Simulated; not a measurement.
PbS (rock salt, Fm-3m), the unnamed program at the LDA level (PAW), all energies at zero smearing, with the estimated change up to a 700 eV cutoff added, with one set of potentials and settings (totals compare only within such a set). Cell of 2 atoms (1 Pb, 1 S): -12474.747 eV.

| element | reference phase | E (eV/atom) |
|---|---|---|
| Pb | Fm-3m, 1 atoms in the cell | -11604.1474 |
| S | Fddd, 32 atoms in the cell | -869.4936 |

Formation energy per atom, worked out: (-12474.747 − 1×(-11604.1474) − 1×(-869.4936))/2 = -0.553 eV/atom (-53 kJ per mol of atoms), at 0 K, without zero-point energy or fitted corrections.

Measured, for comparison: ΔH_f (eV/atom) -0.51 [room temperature; 298 K; as given in McBride, Gordon, Reno, NASA TM-4513 (1993)] against -0.55. The calculation is for a static lattice.

Symmetry was held in the LDA relaxation. At this level the phase is dynamically unstable (imaginary phonons). The references are the lowest solids computed at this level, not always the standard phases. Spin–orbit coupling is left out wherever it is not named.

Potentials: the earlier of the program's two PAW sets. The files were generated under PBE; for other functionals the program regenerates the frozen cores, and for LDA and PBEsol the local potential too.
